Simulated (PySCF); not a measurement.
The first ionisation energy along the alkali metals

Calculated with PySCF 2.14 from differences of total energies of unrestricted determinants, without spin-orbit coupling. Values in eV. The last column holds reference values (NIST; (s) semi-empirical, (t) theoretical, else measured). Unmarked ones compare directly (S terms, centres of terms, or small fine structure); those marked * lie between the lowest fine-structure levels and include a spin-orbit shift.

| element | configurations | UHF | LDA | PBE | PBE0 | MP2 (valence and next inner shell) | SCS-MP2 (valence and next inner shell) | reference |
| --- | --- | --- | --- | --- | --- | --- | --- | --- |
| Li (ANO-RCC-VTZP, spin-free X2C) | [He] 2s1 → 1s2 | 5.342 | 5.465 | 5.583 | 5.567 | 5.362 | 5.359 | 5.392 |
| K (ANO-RCC-VTZP, spin-free X2C) | [Ar] 4s1 → [Ar] | 4.022 | 4.550 | 4.464 | 4.392 | 4.266 | 4.214 | 4.341 |
| Rb (ANO-RCC-VTZP, spin-free X2C) | [Kr] 5s1 → [Kr] | 3.802 | 4.405 | 4.290 | 4.207 | 4.093 | 4.031 | 4.177 |
| Cs (ANO-RCC-VTZP, spin-free X2C) | [Xe] 6s1 → [Xe] | 3.478 | 4.106 | 3.980 | 3.895 | 3.772 | 3.712 | 3.894 |
| Fr (ANO-RCC-VTZP, spin-free X2C) | [Rn] 7s1 → [Rn] | 3.575 | 4.251 | 4.114 | 4.027 | 3.909 | 3.839 | 4.073 |

```csv
method,elements,mean error (eV),mean absolute error (eV),largest error (eV)
UHF,5,-0.331,0.331,-0.497
LDA,5,0.180,0.180,0.228
PBE,5,0.111,0.111,0.192
PBE0,5,0.042,0.061,0.176
MP2 (valence and next inner shell),5,-0.095,0.095,-0.164
SCS-MP2 (valence and next inner shell),5,-0.144,0.144,-0.234
```

Errors include the incompleteness of the basis and the frozen core.

"Valence" correlates the outer s and p shells and, in groups 3 to 12 and the f block, the outer d or f shell, open or full, or the next shell where the ion has no valence electron left; the wider scheme adds the next inner shell.
